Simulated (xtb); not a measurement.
xtb input:

```bash
xtb mol.xyz --gfn 1 --sp --chrg 0 --uhf 0
```
mol.xyz:
```
4

B      0.00000000    -0.00000000    -0.00000000
Cl     0.00508444     1.74500655    -0.02473757
Cl     1.50850421    -0.87734968    -0.01892724
Cl    -1.51358865    -0.86765687     0.04366481
```

Which total energy does the run end on?

-14.26788 Eh (GFN1-xTB).
